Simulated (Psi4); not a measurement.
# CCSD(T)/def2-SVP (sweep point 6) run of [C3H3]− (SMILES [C-]#CC)

What is the vertical singlet–triplet gap of [C3H3]− at CCSD(T)/def2-SVP (sweep point 6)? 

Program for the calculation: Psi4 1.11.

4 further runs of the same task are left out: 4 set aside as unsound or not needed.

**1. The structure to begin with**

[C3H3]−: 6 atoms, total charge -1, spin state singlet. As SMILES, `[C-]#CC`. The shape is that of a GFN2-xTB optimisation.

Bond lengths: C1–C2 1.228 Å, C2–C3 1.492 Å, C3–H4 1.108 Å, C3–H5 1.108 Å, C3–H6 1.108 Å. Angles: C1–C2–C3 179.7°, C2–C3–H4 112.2°, C2–C3–H5 112.2°, C2–C3–H6 112.2°, H4–C3–H5 106.6°, H4–C3–H6 106.6°, H5–C3–H6 106.6°.

**2. The energy at CCSD(T)/def2-SVP (sweep point 6)**

calc.inp reads:

```
memory 1600 mb

molecule {
  -1 1
  C      0.201240    -1.998200     0.964310
  C      0.087170    -0.896470     0.432920
  C     -0.044280     0.441560    -0.213210
  H     -0.895410     0.483420    -0.921810
  H      0.860510     0.720060    -0.789080
  H     -0.209240     1.249630     0.526870
  symmetry c1
}

set globals {
  basis def2-SVP
  puream true
  scf_type pk
  num_frozen_docc 3
  d_convergence 1e-08
  e_convergence 1e-08
}

e_tot, wfn = energy("ccsd(t)", return_wfn=True)
print_variables()
```

Launch:

```bash
$ psi4 calc.inp calc.out -n 1
```

calc.out:

```text
[...]
  Running in c1 symmetry.
[...]
  Nuclear repulsion =   52.046540733745957
[...]
  Multiplicity = 1
[...]
  Nalpha       = 11
  Nbeta        = 11
[...]
    Number of basis functions: 57
[...]
   @RHF iter   1:  -114.99875686322353   -9.01374e-01   7.70158e-03 DIIS/ADIIS
[...]
   @RHF iter  11:  -115.14248755036517   -1.10845e-12   2.64933e-09 DIIS
[...]
    Orbital Energies [Eh]
    ---------------------
    Doubly Occupied:
       1A    -11.070819     2A    -10.932327     3A    -10.923468
       4A     -0.798280     5A     -0.670816     6A     -0.408942
       7A     -0.386782     8A     -0.386720     9A     -0.134880
      10A     -0.098297    11A     -0.098292
[...]
  @RHF Final Energy:  -115.14248755036517
   => Energetics <=
    Nuclear Repulsion Energy =             52.0465407337459567
    One-Electron Energy =                -262.5588105457362076
    Two-Electron Energy =                  95.3697822616250761
    Total Energy =                       -115.1424875503651748
[...]
 Multipole Moments:
 ------------------------------------------------------------------------------------
     Multipole            Electronic (a.u.)      Nuclear  (a.u.)        Total (a.u.)
 ------------------------------------------------------------------------------------
 L = 1.  Multiply by 2.5417464519 to convert [e a0] to [Debye]
 Dipole X            :          0.2024993           -0.4222734           -0.2197741
 Dipole Y            :         -2.0444296            4.2430751            2.1986455
 Dipole Z            :          0.9867633           -2.0479659           -1.0612027
 Magnitude           :                                                    2.4512229
[...]
      * MP2 total energy                      = -115.534554964996488
[...]
      * CCSD total energy                     = -115.561488026971361
[...]
      * CCSD(T) total energy                  = -115.578167246321286
[...]
```

Run time: 7.5 s. Hardware: 1 thread of Intel Xeon 6975P-C (Granite Rapids), shared host; peak memory 0.26 GiB.

**3. The triplet at the same level**

job.inp reads:

```
memory 1.6 GB

molecule {
  -1 3
  C      0.201240    -1.998200     0.964310
  C      0.087170    -0.896470     0.432920
  C     -0.044280     0.441560    -0.213210
  H     -0.895410     0.483420    -0.921810
  H      0.860510     0.720060    -0.789080
  H     -0.209240     1.249630     0.526870
  symmetry c1
}

set basis def2-SVP
set reference uhf
set puream true
set scf_type pk
set num_frozen_docc 3
set d_convergence 1e-08
set e_convergence 1e-08
set maxiter 100

e = energy('ccsd(t)')
```

Launch:

```bash
$ psi4 -n 1 job.inp job.out
```

job.out:

```text
[...]
  Running in c1 symmetry.
[...]
  Nuclear repulsion =   52.046540733745957
[...]
  Multiplicity = 3
[...]
  Nalpha       = 12
  Nbeta        = 10
[...]
    Number of basis functions: 57
[...]
   @UHF iter   1:  -114.80573059758868   -7.08348e-01   7.97131e-03 DIIS/ADIIS
[...]
   @UHF iter  43:  -114.95132344403609    1.98952e-13   3.02949e-09 DIIS
[...]
   @S^2 Observed:                2.134743353E+00
[...]
    Orbital Energies [Eh]
    ---------------------
    Alpha Occupied:
       1A    -11.046374     2A    -10.977845     3A    -10.929127
       4A     -0.779110     5A     -0.695244     6A     -0.413571
       7A     -0.364168     8A     -0.356370     9A     -0.300874
      10A     -0.191520    11A     -0.137301    12A      0.120296
    Alpha Virtual:
      13A      0.356887    14A      0.414471    15A      0.449262
      16A      0.491275    17A      0.585351    18A      0.704301
      19A      0.755083    20A      0.804670    21A      0.860443
      22A      0.869411    23A      0.957272    24A      0.965629
      25A      1.054529    26A      1.092362    27A      1.099314
[...]
  @UHF Final Energy:  -114.95132344403609
   => Energetics <=
    Nuclear Repulsion Energy =             52.0465407337459567
    One-Electron Energy =                -262.3942760001465899
    Two-Electron Energy =                  95.3964118223645414
    Total Energy =                       -114.9513234440360918
  UHF NO Occupations:
  HONO-2 :   10  A 1.9399276
  HONO-1 :   11  A 1.0000000
[...]
 Multipole Moments:
 ------------------------------------------------------------------------------------
     Multipole            Electronic (a.u.)      Nuclear  (a.u.)        Total (a.u.)
 ------------------------------------------------------------------------------------
 L = 1.  Multiply by 2.5417464519 to convert [e a0] to [Debye]
 Dipole X            :          0.2291931           -0.4222734           -0.1930803
 Dipole Y            :         -3.3627396            4.2430751            0.8803355
 Dipole Z            :          1.6797091           -2.0479659           -0.3682568
 Magnitude           :                                                    0.9735932
[...]
      * MP2 total energy                      = -115.306463221798552
[...]
      * CCSD total energy                     = -115.345254621679061
[...]
      * CCSD(T) total energy                     = -115.359886001735177
[...]
```

Run time: 37 s. Hardware: 1 thread of Intel Xeon 6975P-C (Granite Rapids), shared host; peak memory 0.28 GiB.

**4. What came out**

Level: CCSD(T)/def2-SVP (sweep point 6), 3 core orbitals frozen.

| quantity | value |
| --- | --- |
| singlet: total energy | -115.57817 Eh |
| singlet: HOMO energy (Hartree–Fock orbitals) | -2.67 eV |
| singlet: LUMO energy (Hartree–Fock orbitals) | 9.20 eV |
| singlet: HOMO–LUMO gap (to an unbound level, set by the basis) | 11.87 eV |
| singlet: correlation energy (3 core orbitals frozen) | -435.7 mEh |
| singlet: (T) correction | -16.68 mEh |
| singlet: T1 diagnostic | 0.013 |
| triplet: total energy | -115.35989 Eh |
| triplet: HOMO energy (Hartree–Fock orbitals) (highest over α and β) | 3.27 eV |
| triplet: LUMO energy (Hartree–Fock orbitals) (lowest over α and β) | 8.74 eV |
| triplet: correlation energy (3 core orbitals frozen) | -408.6 mEh |
| triplet: (T) correction | -14.63 mEh |
| triplet: ⟨S²⟩ of the reference determinant | 2.135 |
| triplet: T1 diagnostic | 0.068 |
| vertical energy of the triplet above the singlet | 5.940 eV |

**Reading.** At this shape the triplet lies 5.94 eV (137 kcal/mol) above the singlet. For an anion a state so high probably lies above electron detachment. The triples (singlet) make up 3.8 % of the correlation energy. ⟨S²⟩ (triplet) is 2.13 where a pure triplet has 2.00: the reference is spin-contaminated. The T1 diagnostic (triplet) of 0.068 is above the customary mark for such species, so a single reference may not serve. The triples (triplet) make up 3.6 % of the correlation energy. The HOMO (triplet) lies at positive energy, 3.27 eV: the electron is unbound at this level or held by a compact basis; values depend on the basis.
